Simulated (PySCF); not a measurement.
C4H11N.
SMILES with atom numbers: `[CH3:1][CH2:2][CH2:3][NH:4][CH3:5]` (hydrogens: H6, H7, H8 on C1; H9, H10 on C2; H11, H12 on C3; H13 on N4; H14, H15, H16 on C5)

Structure optimised with GFN2-xTB, isolated species.

**Question.** List the bond lengths, angles and torsions at this level.

**Answer.** 
```csv
bond,length (pm),order
C1–C2,152.3,single
C2–C3,152.5,single
C3–N4,145.1,single
N4–C5,144.7,single
"C1–H6, C1–H7, C1–H8",108.8,single
"C2–H9, C2–H10",109.2,single
C3–H11,109.5,single
C3–H12,110.6,single
N4–H13,101.7,single
C5–H14,110.2,single
"C5–H15, C5–H16",109.0,single
```

Bonds in one row agree within 1 pm and their mean is given. Orders are formal, as drawn. A selection of angles:
```csv
angle,degrees
C2–C1–H6,110.6
C2–C1–H7,110.5
H6–C1–H7,108.4
C1–C2–C3,111.8
C1–C2–H9,109.6
C3–C2–H9,109.2
C3–C2–H10,108.5
H9–C2–H10,107.7
C2–C3–N4,110.6
C2–C3–H11,109.6
N4–C3–H11,107.3
N4–C3–H12,112.3
H11–C3–H12,107.5
C3–N4–C5,113.0
C3–N4–H13,109.3
C5–N4–H13,109.6
N4–C5–H14,113.5
N4–C5–H15,109.0
H14–C5–H15,108.8
H14–C5–H16,108.1
```

Dihedral angles: C1–C2–C3–N4 174° (antiperiplanar); C2–C3–N4–C5 178° (antiperiplanar). The mirror-image conformer, all signs reversed, is as good.

Of the pairs four or more bonds apart, H9···H13 is among the closest relative to their van der Waals radii: 2.46 Å, 102 % of the sum of Bondi's values. N4 (secondary amine nitrogen) is pyramidal (angles 113.0°, 109.6° and 109.3°, sum 331.9°, 0.40 Å off the plane of its three neighbours).

Stationary, but not proved a minimum. One conformer, not necessarily the lowest.

These are computed values.

Time and hardware: the PBE0/pcSseg-1 NMR shielding run behind this (16 atoms in its input) took 9 s of wall time on one thread (processor not recorded).
